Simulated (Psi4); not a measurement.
# DSD-PBEP86/def2-TZVPPD (density fitting for correlation) run of NH3 (ammonia), part 2 of 2

Psi4 1.11. The steps go on from the part before.

## Step 3: The triplet

Input file run.py:

```python
import psi4

psi4.set_memory(2200000000)
psi4.set_num_threads(1)
psi4.core.set_output_file('output.dat', False)

m = psi4.geometry("""
0 3
N
H 1 1.012576
H 1 1.012571 2 107.06361
H 1 1.01257 3 107.06239 2 114.53498
units angstrom
symmetry c1
no_reorient
no_com
""")

options = {'reference': 'uks', 'puream': True, 'e_convergence': 1e-09, 'd_convergence': 1e-08, 'scf_type': 'pk', 'dft_radial_points': 99, 'dft_spherical_points': 590, 'num_frozen_docc': 1, 'maxiter': 100}
psi4.set_options(options)

e, wfn = psi4.energy("dsd-pbep86/def2-TZVPPD", return_wfn=True)
print(f'dsd-pbep86/def2-TZVPPD energy: {e:.10f} Eh')
for k, v in sorted(psi4.core.scalar_variables().items()):
    print(f'{k:45s} {v:18.10f}')
```

The run is started by

```
$ python run.py
```

output.dat:

```text
=> Loading Basis Set <=

    Name: DEF2-TZVPPD
    Role: ORBITAL
    Keyword: BASIS

         ---------------------------------------------------------
                                   SCF
                              UKS Reference
                        1 Threads,   2098 MiB Core
         ---------------------------------------------------------

  ==> Geometry <==

    Molecular point group: c1
    Full point group: C1

    Geometry (in Angstrom), charge = 0, multiplicity = 3:

       Center              X                  Y                   Z               Mass
    ------------   -----------------  -----------------  -----------------  -----------------
         N            0.052123910629    -0.033503845307    -0.024763667150    14.003074004430
         H            0.052123910629    -0.033503845307     0.987812332850     1.007825032230
         H            0.052123910629     0.934493348388    -0.321885633757     1.007825032230
         H           -0.828475692760    -0.435475341137    -0.321851633838     1.007825032230

  Running in c1 symmetry.

  Rotational constants: A =      9.98898  B =      9.98872  C =      6.30654 [cm^-1]
  Rotational constants: A = 299462.07644  B = 299454.30171  C = 189065.34979 [MHz]
  Nuclear repulsion =   11.949536131192712

  Charge       = 0
  Multiplicity = 3
  Electrons    = 10
  Nalpha       = 6
  Nbeta        = 4

  ==> Algorithm <==

  SCF Algorithm Type is PK.
  DIIS enabled.
  MOM disabled.
  Fractional occupation disabled.
  Guess Type is SAD.
  Energy threshold   = 1.00e-09
  Density threshold  = 1.00e-08
  Integral threshold = 1.00e-12

  ==> Primary Basis <==

  Basis Set: DEF2-TZVPPD
    Blend: DEF2-TZVPPD
    Number of shells: 34
    Number of basis functions: 88
    Number of Cartesian functions: 97
    Spherical Harmonics?: true
    Max angular momentum: 3

  ==> DFT Potential <==

   => LibXC <=

    Version 7.1.2

   => Composite Functional: DSD-PBEP86 <=

    DSD-PBEP86 SCS Double Hybrid XC Functional (not dispersion corrected)

    Deriv               =              1
    GGA                 =           TRUE
    Meta                =          FALSE

    Exchange Hybrid     =           TRUE
    MP2 Hybrid          =           TRUE

   => Exchange Functionals <=

    0.2800     XC_GGA_X_PBE

   => Exact (HF) Exchange <=

    0.7200               HF

   => Correlation Functionals <=

    0.4400     XC_GGA_C_P86

   => MP2 Correlation <=

    MP2 SCS Hybrid      =           TRUE
    MP2 OS Alpha        =       0.510000
    MP2 SS Alpha        =       0.360000

   => LibXC Density Thresholds  <==

    XC_GGA_C_P86:  1.00E-15
    XC_GGA_X_PBE:  1.00E-15

   => Molecular Quadrature <=

    Radial Scheme          =       TREUTLER
    Pruning Scheme         =           NONE
    Nuclear Scheme         =       TREUTLER

    Blocking Scheme        =         OCTREE
    BS radius alpha        =              1
    Pruning alpha          =              1
    Radial Points          =             99
    Spherical Points       =            590
    Total Points           =         226524
    Total Blocks           =           1689
    Max Points             =            256
    Max Functions          =             88
    Weights Tolerance      =       1.00E-15

  ==> Integral Setup <==

  Using in-core PK algorithm.
   Calculation information:
      Number of atoms:                   4
      Number of AO shells:              34
      Number of primitives:             49
      Number of atomic orbitals:        97
      Number of basis functions:        88

      Integral cutoff                 1.00e-12
      Number of threads:                 1

  Performing in-core PK
  Using 15338972 doubles for integral storage.
  We computed 177310 shell quartets total.
  Whereas there are 177310 unique shell quartets.

  ==> DiskJK: Disk-Based J/K Matrices <==

    J tasked:                  Yes
    K tasked:                  Yes
    wK tasked:                  No
    Memory [MiB]:             1003
    Schwarz Cutoff:          1E-12

  Cached 100.0% of DFT collocation blocks in 0.557 [GiB].

  Minimum eigenvalue in the overlap matrix is 3.9123582504E-04.
  Reciprocal condition number of the overlap matrix is 4.8922899864E-05.
    Using symmetric orthogonalization.

  ==> Pre-Iterations <==

  SCF Guess: Superposition of Atomic Densities via on-the-fly atomic UHF (no occupation information).

   -------------------------
    Irrep   Nso     Nmo
   -------------------------
     A         88      88
   -------------------------
    Total      88      88
   -------------------------

  ==> Iterations <==

                        Total Energy        Delta E     RMS |[F,P]|

   @UKS iter SAD:   -55.86518187069883   -5.58652e+01   0.00000e+00
   @UKS iter   1:   -56.12469703971202   -2.59515e-01   2.59054e-03 ADIIS/DIIS
   @UKS iter   2:   -56.14673044915151   -2.20334e-02   1.12833e-03 ADIIS/DIIS
   @UKS iter   3:   -56.15086289397291   -4.13244e-03   2.92705e-04 ADIIS/DIIS
   @UKS iter   4:   -56.15137915649042   -5.16263e-04   5.86926e-05 DIIS
   @UKS iter   5:   -56.15141975610958   -4.05996e-05   2.32277e-05 DIIS
   @UKS iter   6:   -56.15142898602536   -9.22992e-06   8.32414e-06 DIIS
   @UKS iter   7:   -56.15143003012562   -1.04410e-06   1.82232e-06 DIIS
   @UKS iter   8:   -56.15143007447770   -4.43521e-08   3.16268e-07 DIIS
   @UKS iter   9:   -56.15143007642179   -1.94409e-09   7.62277e-08 DIIS
   @UKS iter  10:   -56.15143007655821   -1.36417e-10   1.17202e-08 DIIS
   @UKS iter  11:   -56.15143007656130   -3.09797e-12   3.14265e-09 DIIS
  Energy and wave function converged.

  ==> Post-Iterations <==

   Electrons on quadrature grid:
      Nalpha   =    5.9999999775 ; deviation = -2.247e-08
      Nbeta    =    4.0000000032 ; deviation = 3.216e-09
      Ntotal   =    9.9999999807 ; deviation = -1.926e-08

   @Spin Contamination Metric:   4.517135744E-03
   @S^2 Expected:                2.000000000E+00
   @S^2 Observed:                2.004517136E+00
   @S   Expected:                1.000000000E+00
   @S   Observed:                1.000000000E+00

    Orbital Energies [Eh]
    ---------------------

    Alpha Occupied:

       1A    -15.318445     2A     -1.253106     3A     -0.739642
       4A     -0.739637     5A     -0.654745     6A     -0.134035

    Alpha Virtual:

       7A      0.066975     8A      0.066976     9A      0.100687
      10A      0.144245    11A      0.144246    12A      0.175430
      13A      0.183790    14A      0.183791    15A      0.246282
      16A      0.305033    17A      0.305034    18A      0.315667
      19A      0.375492    20A      0.375493    21A      0.408223
      22A      0.456289    23A      0.456290    24A      0.561065
      25A      0.603140    26A      0.644776    27A      0.644780
      28A      0.705331    29A      0.705335    30A      0.839577
      31A      0.986530    32A      0.986535    33A      1.092367
      34A      1.113905    35A      1.225932    36A      1.225937
      37A      1.262777    38A      1.262780    39A      1.396254
      40A      1.586076    41A      1.641482    42A      1.641483
      43A      1.755111    44A      1.755115    45A      2.249006
      46A      2.554550    47A      2.554555    48A      2.558981
      49A      2.821917    50A      2.985628    51A      2.985630
      52A      3.149656    53A      3.316854    54A      3.356780
      55A      3.356795    56A      3.399348    57A      3.399356
      58A      3.555243    59A      3.609659    60A      3.609662
      61A      3.909605    62A      3.968927    63A      3.968931
      64A      3.998450    65A      4.030513    66A      4.030518
      67A      4.196199    68A      4.196205    69A      4.430979
      70A      4.490958    71A      4.537400    72A      4.537409
      73A      4.776588    74A      4.950339    75A      4.950347
      76A      5.356738    77A      5.365498    78A      5.365514
      79A      5.653320    80A      5.911324    81A      5.911348
      82A      6.052635    83A      6.067121    84A      6.067137
      85A      6.624546    86A      6.772991    87A      6.773015
      88A     33.453712

    Beta Occupied:

       1A    -15.280599     2A     -1.144318     3A     -0.708198
       4A     -0.708193

    Beta Virtual:

       5A     -0.128681     6A      0.023737     7A      0.106521
       8A      0.106521     9A      0.160916    10A      0.162625
      11A      0.162626    12A      0.200635    13A      0.200636
      14A      0.200968    15A      0.273705    16A      0.325115
      17A      0.325425    18A      0.325426    19A      0.390303
      20A      0.390304    21A      0.428451    22A      0.468669
      23A      0.468670    24A      0.619492    25A      0.648891
      26A      0.658808    27A      0.658812    28A      0.721908
      29A      0.721911    30A      0.860865    31A      1.006670
      32A      1.006675    33A      1.121318    34A      1.121801
      35A      1.240419    36A      1.240424    37A      1.285845
      38A      1.285848    39A      1.438223    40A      1.631416
      41A      1.665905    42A      1.665908    43A      1.788251
      44A      1.788253    45A      2.311264    46A      2.568025
      47A      2.568030    48A      2.622231    49A      2.847957
      50A      3.007741    51A      3.007743    52A      3.176576
      53A      3.320453    54A      3.374690    55A      3.374705
      56A      3.412054    57A      3.412063    58A      3.561073
      59A      3.629689    60A      3.629691    61A      3.918372
      62A      3.979223    63A      3.979227    64A      4.021019
      65A      4.039517    66A      4.039522    67A      4.212551
      68A      4.212557    69A      4.437162    70A      4.548803
      71A      4.560086    72A      4.560095    73A      4.816099
      74A      5.010327    75A      5.010334    76A      5.383929
      77A      5.383945    78A      5.390172    79A      5.690120
      80A      5.941654    81A      5.941677    82A      6.067886
      83A      6.102200    84A      6.102216    85A      6.647191
      86A      6.792374    87A      6.792398    88A     33.484916

    Final Occupation by Irrep:
              A
    DOCC [     4 ]
    SOCC [     2 ]
    NA   [     6 ]
    NB   [     4 ]

  @UKS Final Energy:   -56.15143007656130

   => Energetics <=

    Nuclear Repulsion Energy =             11.9495361311927120
    One-Electron Energy =                 -97.9168839175993639
    Two-Electron Energy =                  32.0598940511442478
    DFT Exchange-Correlation Energy =      -2.2439763412989038
    Empirical Dispersion Energy =           0.0000000000000000
    VV10 Nonlocal Energy =                  0.0000000000000000
    Total Energy =                        -56.1514300765613044

  UHF NO Occupations:
  HONO-2 :    4  A 1.9984960
  HONO-1 :    5  A 1.0000000
  HONO-0 :    6  A 1.0000000
  LUNO+0 :    7  A 0.0015040
  LUNO+1 :    8  A 0.0003776
  LUNO+2 :    9  A 0.0003776
  LUNO+3 :   10  A 0.0000006

Computation Completed

Properties will be evaluated at   0.000000,   0.000000,   0.000000 [a0]

Properties computed using the SCF density matrix

 Multipole Moments:

 ------------------------------------------------------------------------------------
     Multipole            Electronic (a.u.)      Nuclear  (a.u.)        Total (a.u.)
 ------------------------------------------------------------------------------------

 L = 1.  Multiply by 2.5417464519 to convert [e a0] to [Debye]
 Dipole X            :          0.8934916           -0.6790929            0.2143986
 Dipole Y            :         -0.5743054            0.4365026           -0.1378028
 Dipole Z            :         -0.4244995            0.3226318           -0.1018677
 Magnitude           :                                                    0.2744693

 ------------------------------------------------------------------------------------

	total time  =         20 seconds =       0.33 minutes

   => Loading Basis Set <=

    Name: (DEF2-TZVPPD AUX)
    Role: RIFIT
    Keyword: DF_BASIS_MP2

	 --------------------------------------------------------
	                          DF-MP2
	      2nd-Order Density-Fitted Moller-Plesset Theory
	              UMP2 Wavefunction,   1 Threads

	 --------------------------------------------------------

	 --------------------------------------------------------
	                 NBF =    88, NAUX =   209
	 --------------------------------------------------------
	   CLASS    FOCC     OCC    AOCC    AVIR     VIR    FVIR
	   ALPHA       1       6       5      82      82       0
	    BETA       1       4       3      84      84       0
	 --------------------------------------------------------

	-----------------------------------------------------------
	 ==================> DF-MP2 Energies <====================
	-----------------------------------------------------------
	 Reference Energy          =     -56.1514300765613044 [Eh]
	 Singles Energy            =      -0.0000000000000000 [Eh]
	 Same-Spin Energy          =      -0.0501429802770151 [Eh]
	 Opposite-Spin Energy      =      -0.1652333840140153 [Eh]
	 Correlation Energy        =      -0.2153763642910304 [Eh]
	 Total Energy              =     -56.3668064408523364 [Eh]
	-----------------------------------------------------------
	 ================> DF-SCS-MP2 Energies <==================
	-----------------------------------------------------------
	 SCS Same-Spin Scale       =       0.3600000000000000 [-]
	 SCS Opposite-Spin Scale   =       0.5100000000000000 [-]
	 SCS Same-Spin Energy      =      -0.0180514728997254 [Eh]
	 SCS Opposite-Spin Energy  =      -0.0842690258471478 [Eh]
	 SCS Correlation Energy    =      -0.2149943875758234 [Eh]
	 SCS Total Energy          =     -56.3664244641371255 [Eh]
	-----------------------------------------------------------

    DSD-PBEP86 Energy Summary
    -------------------------
    DFT Reference Energy                  =   -56.1514300765613044
    Scaled MP2 Correlation                =    -0.1023204987468733
    @Final double-hybrid DFT total energy =   -56.2537505753081746

	total time  =          0 seconds =       0.00 minutes
```

Standard output:

```text
dsd-pbep86/def2-TZVPPD energy: -56.2537505753 Eh
CURRENT ENERGY                                    -56.2537505753
CURRENT REFERENCE ENERGY                          -56.1514300766
DD SOLVATION ENERGY                                 0.0000000000
DFT FUNCTIONAL TOTAL ENERGY                       -56.1514300766
DFT TOTAL ENERGY                                  -56.2537505753
DFT VV10 ENERGY                                     0.0000000000
DFT XC ENERGY                                      -2.2439763413
DOUBLE-HYBRID CORRECTION ENERGY                    -0.1023204987
DSD-PBEP86 DOUBLE-HYBRID CORRECTION ENERGY         -0.1023204987
DSD-PBEP86 TOTAL ENERGY                           -56.2537505753
GRID ELECTRONS ALPHA                                5.9999999775
GRID ELECTRONS BETA                                 4.0000000032
GRID ELECTRONS TOTAL                                9.9999999807
NUCLEAR REPULSION ENERGY                           11.9495361312
ONE-ELECTRON ENERGY                               -97.9168839176
PCM POLARIZATION ENERGY                             0.0000000000
PE ENERGY                                           0.0000000000
SCF ITERATION ENERGY                              -56.1514300766
SCF ITERATIONS                                     11.0000000000
SCF TOTAL ENERGY                                  -56.1514300766
TWO-ELECTRON ENERGY                                32.0598940511
XC GRID RADIAL POINTS                              99.0000000000
XC GRID SPHERICAL POINTS                          590.0000000000
XC GRID TOTAL POINTS                           226524.0000000000
```

Wall time 23 s (1 thread of Intel Xeon at 2.50GHz (Skylake/Cascade Lake), shared host); peak memory 0.9 GiB.

## Step 4: What came out

This closing draws on all 2 parts.

Level: DSD-PBEP86/def2-TZVPPD (density fitting for correlation), 1 core orbital frozen.

| quantity | value |
| --- | --- |
| singlet: total energy | -56.48946 Eh |
| singlet: HOMO energy (SCF part's orbitals) | -10.27 eV |
| singlet: LUMO energy (SCF part's orbitals) | 1.50 eV |
| singlet: HOMO–LUMO gap (SCF part's orbitals) | 11.77 eV |
| triplet: total energy | -56.25375 Eh |
| triplet: HOMO energy (SCF part's orbitals) (highest over α and β) | -3.65 eV |
| triplet: LUMO energy (SCF part's orbitals) (lowest over α and β) | -3.50 eV |
| triplet: ⟨S²⟩ | 2.005 |
| vertical energy of the triplet above the singlet | 6.414 eV |

In words: At this shape the triplet lies 6.41 eV (148 kcal/mol) above the singlet.
